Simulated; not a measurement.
Wavefunction ladder for C2H4FNS, SMILES `NC(=S)CF`

Z-matrix (Å, degrees):
```
C
F 1 1.387
C 1 1.505 2 112.1
H 1 1.091 2 108.5 3 120.7
H 1 1.091 2 108.5 3 -120.7
S 3 1.641 1 119.5 2 -179.9
N 3 1.328 1 114.8 2 0.1
H 7 1.007 3 120.4 1 -0.0
H 7 1.006 3 119.2 1 180.0
```

Charge 0, multiplicity 1. The geometry is a stationary point of PBE0-D4/def2-TZVP. It is one conformer, not always the lowest. Frozen core, restricted reference, the Gaussian-basis code of the program. CBS rows extrapolate triple and quadruple zeta; past MP2 they add the triple-zeta difference.

```
     basis     HF (Eh)  MP2 corr.  CCSD corr.       (T)  CCSD(T) total
  def2-SVP  -629.17387   -0.74434    -0.78243  -0.02422     -629.98052
def2-TZVPP  -629.59033   -0.95285    -0.98296  -0.04247     -630.61576
def2-QZVPP  -629.61191   -1.02903           –         –              –
 CBS(def2)  -629.61488   -1.08545    -1.11557     as TZ     -630.77292
```

Wall times of runs on this molecule (9 atoms): PBE0-D4/def2-SVP single point, 1.4 s; CCSD(T)/def2-SVP single point, 6 s; PBE0-D4/def2-TZVP relaxation, 32 s; PBE0-D4/def2-TZVP vibrational analysis, 3 min. They ran on 2 threads of Arm Neoverse V1. The hosts were shared, and the program was a development build.
